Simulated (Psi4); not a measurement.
**CH2FO (SMILES [O]CF) at U-wB97M-V/STO-3G (sweep point 1)**

Aim: the energy change on altering one bond length of CH2FO at U-wB97M-V/STO-3G (sweep point 1), from 2 runs. 

The results are computed with Psi4 1.11.

### 1 Starting point

CH2FO: 5 atoms, total charge 0, spin state doublet. SMILES: `[O]CF`. The shape is that of a PBE0-D4/def2-TZVP optimisation.

Bond lengths: O1–C2 1.303 Å, C2–F3 1.376 Å, C2–H4 1.109 Å, C2–H5 1.109 Å. Angles: O1–C2–F3 115.4°, O1–C2–H4 109.4°, O1–C2–H5 109.4°, F3–C2–H4 107.5°, F3–C2–H5 107.5°, H4–C2–H5 107.3°.

### 2 A single-point energy at U-wB97M-V/STO-3G (sweep point 1)

Input file ch2fo.inp:

```
memory 1.6 GB

molecule m {
  0 2
  O     -1.122700     0.202700     0.610000
  C     -0.009600    -0.012300    -0.033000
  F      1.105500    -0.174700     0.757200
  H     -0.112900    -0.924800    -0.655200
  H      0.189500     0.835500    -0.720300
  symmetry c1
}

set {
  basis                STO-3G
  reference            uks
  puream               true
  scf_type             pk
  dft_radial_points    99
  dft_spherical_points 590
  maxiter              150
}

e_tot = energy('wb97m-v')
```

Launch:

```sh
psi4 -n 1 ch2fo.inp ch2fo.out
```

ch2fo.out:

```text
[...]
  Running in c1 symmetry.
[...]
  Nuclear repulsion =   72.124732316924849
[...]
  Multiplicity = 2
[...]
  Nalpha       = 13
  Nbeta        = 12
[...]
    Number of basis functions: 17
[...]
   @UKS iter   1:  -211.16675972781687   -1.25184e+00   2.48072e-02 DIIS/ADIIS
[...]
   @UKS iter  10:  -211.30837486594041   -1.18121e-09   5.09846e-07 DIIS
[...]
   @S^2 Observed:                7.521713204E-01
[...]
    Orbital Energies [Eh]
    ---------------------
    Alpha Occupied:
       1A    -24.557415     2A    -19.120859     3A    -10.299400
       4A     -1.228356     5A     -1.117040     6A     -0.717789
       7A     -0.584635     8A     -0.515690     9A     -0.474919
      10A     -0.353380    11A     -0.302976    12A     -0.296577
      13A     -0.282833
    Alpha Virtual:
      14A      0.458389    15A      0.508176    16A      0.513035
      17A      0.589564
    Beta Occupied:
[...]
  @UKS Final Energy:  -211.30837486594041
   => Energetics <=
    Nuclear Repulsion Energy =             72.1247323169248489
    One-Electron Energy =                -436.1453673836534222
    Two-Electron Energy =                 171.0083214397477889
    DFT Exchange-Correlation Energy =     -18.4005262999611823
    Empirical Dispersion Energy =           0.0000000000000000
    VV10 Nonlocal Energy =                  0.1044650610015440
    Total Energy =                       -211.3083748659404080
[...]
 Multipole Moments:
 ------------------------------------------------------------------------------------
     Multipole            Electronic (a.u.)      Nuclear  (a.u.)        Total (a.u.)
 ------------------------------------------------------------------------------------
 L = 1.  Multiply by 2.5417464519 to convert [e a0] to [Debye]
 Dipole X            :          1.0713668           -1.0339204            0.0374464
 Dipole Y            :         -0.1119835            0.0880700           -0.0239135
 Dipole Z            :          1.9550014           -2.4280916           -0.4730902
 Magnitude           :                                                    0.4751720
[...]
```

Wall time 36 s (1 thread of AMD EPYC 9R14 (Zen 4), shared host); peak memory 0.55 GiB.

### 3 The distorted shape, same level

Input file job.dat:

```
memory 1.6 GB

molecule {
  0 2
  O     -1.345325     0.245701     0.738603
  C     -0.009600    -0.012300    -0.033000
  F      1.105500    -0.174700     0.757200
  H     -0.112900    -0.924800    -0.655200
  H      0.189500     0.835500    -0.720300
  symmetry c1
}

set {
  basis                STO-3G
  reference            uks
  puream               true
  scf_type             pk
  dft_radial_points    99
  dft_spherical_points 590
  maxiter              150
}

E, wfn = energy('wb97m-v', return_wfn=True)
print_variables()
```

Launch:

```sh
psi4 -i job.dat -o job.out -n 1
```

job.out:

```text
[...]
  Running in c1 symmetry.
[...]
  Nuclear repulsion =   66.934803206343460
[...]
  Multiplicity = 2
[...]
  Nalpha       = 13
  Nbeta        = 12
[...]
    Number of basis functions: 17
[...]
   @UKS iter   1:  -211.15155443401736   -1.55453e+00   2.54586e-02 DIIS/ADIIS
[...]
   @UKS iter  10:  -211.31483620123637   -3.17317e-09   4.64015e-07 DIIS
[...]
   @S^2 Observed:                7.535446819E-01
[...]
    Orbital Energies [Eh]
    ---------------------
    Alpha Occupied:
       1A    -24.591940     2A    -19.093561     3A    -10.272314
       4A     -1.234370     5A     -1.022515     6A     -0.727157
       7A     -0.544323     8A     -0.493872     9A     -0.453483
      10A     -0.353614    11A     -0.308432    12A     -0.300203
      13A     -0.286859
    Alpha Virtual:
      14A      0.341482    15A      0.441642    16A      0.511736
      17A      0.528669
    Beta Occupied:
[...]
  @UKS Final Energy:  -211.31483620123637
   => Energetics <=
    Nuclear Repulsion Energy =             66.9348032063434601
    One-Electron Energy =                -426.1560003499150184
    Two-Electron Energy =                 166.1245460061473409
    DFT Exchange-Correlation Energy =     -18.3231046114628455
    Empirical Dispersion Energy =           0.0000000000000000
    VV10 Nonlocal Energy =                  0.1049195476506737
    Total Energy =                       -211.3148362012363748
[...]
 Multipole Moments:
 ------------------------------------------------------------------------------------
     Multipole            Electronic (a.u.)      Nuclear  (a.u.)        Total (a.u.)
 ------------------------------------------------------------------------------------
 L = 1.  Multiply by 2.5417464519 to convert [e a0] to [Debye]
 Dipole X            :          1.0781218           -0.9669544            0.1111673
 Dipole Y            :         -0.1094650            0.0751352           -0.0343297
 Dipole Z            :          2.0547731           -2.4667757           -0.4120025
 Magnitude           :                                                    0.4281154
[...]
```

Wall time 37 s (1 thread of AMD EPYC 9R14 (Zen 4), shared host); peak memory 0.55 GiB.

### 4 What came out

Level: U-wB97M-V/STO-3G (sweep point 1).

| quantity | value |
| --- | --- |
| first shape: total energy | -211.30837 Eh |
| first shape: dipole moment | 1.21 D |
| first shape: HOMO energy (highest over α and β) | -7.35 eV |
| first shape: LUMO energy (lowest over α and β) | 2.63 eV |
| first shape: ⟨S²⟩ | 0.752 |
| distorted shape: total energy | -211.31484 Eh |
| distorted shape: dipole moment | 1.09 D |
| distorted shape: HOMO energy (highest over α and β) | -6.89 eV |
| distorted shape: LUMO energy (lowest over α and β) | 3.57 eV |
| distorted shape: ⟨S²⟩ | 0.754 |
| energy change with the O1–C2 bond stretched from 1.303 to 1.564 Å | -0.176 eV |

What this shows: With the O1–C2 bond stretched from 1.303 to 1.564 Å the energy falls by 0.18 eV (4.1 kcal/mol). The first shape isn't relaxed at this level, so the change isn't measured from a minimum. The minimal basis adds a large error of its own.
